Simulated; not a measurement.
Reaction: SiHCl3 (SMILES Cl[SiH](Cl)Cl) → SiCl3 (SMILES Cl[Si](Cl)Cl, doublet) + H (doublet) (the H-Si bond breaks)
Each species at its own B3LYP-D3(BJ)/def2-TZVP minimum.

Total energies in hartree. UHF or UKS for unpaired electrons; spin-orbit terms are left out. Correlated methods leave the cores frozen. No relativity. For partners of very few electrons the exact lower level stands in for a higher one.

```tsv
species	HF/cc-pV(T+d)Z	CCSD(T)/cc-pV(T+d)Z	HF/cc-pV(Q+d)Z	CCSD(T)/cc-pV(Q+d)Z	CCSD(T)/cc-pV(D+d)Z	CCSDT(Q)/cc-pV(D+d)Z
1: SiHCl3 (trichlorosilane, SMILES Cl[SiH](Cl)Cl)	-1668.25785	-1669.02228	-1668.27226	-1669.10726	-1668.75454	-1668.75672
2: SiCl3 (SMILES Cl[Si](Cl)Cl, doublet)	-1667.63435	-1668.36962	-1667.64832	-1668.45251	-1668.10737	-1668.10979
3: H (doublet)	-0.49981	-0.49981	-0.49995	-0.49995	-0.49928	-0.49928
```

Work out the bond dissociation energy (enthalpy at 298 K, B3LYP-D3(BJ) rigid-rotor harmonic-oscillator terms) in kcal/mol: take Hartree-Fock from cc-pV(Q+d)Z, extrapolate the CCSD(T) correlation energy as X^-3 (X = 3, 4), and add CCSDT(Q) - CCSD(T) in cc-pV(D+d)Z. The further terms named in the bracket sum to -0.00688 hartree. 1 hartree = 627.51 kcal/mol.


Species 1: correlation (64·(-0.83500) - 27·(-0.76443))/37 = -0.88650; step -0.00218; E1 = -1668.27226 + (-0.88650) + (-0.00218) = -1669.16094
Species 2: correlation (64·(-0.80419) - 27·(-0.73527))/37 = -0.85448; step -0.00242; E2 = -1667.64832 + (-0.85448) + (-0.00242) = -1668.50522
Species 3: correlation (64·(0.00000) - 27·(0.00000))/37 = 0.00000; step +0.00000; E3 = -0.49995 + (0.00000) + (+0.00000) = -0.49995
-1·E1 +1·E2 +1·E3 -0.00688 = 0.14889 hartree = 93.4 kcal/mol.
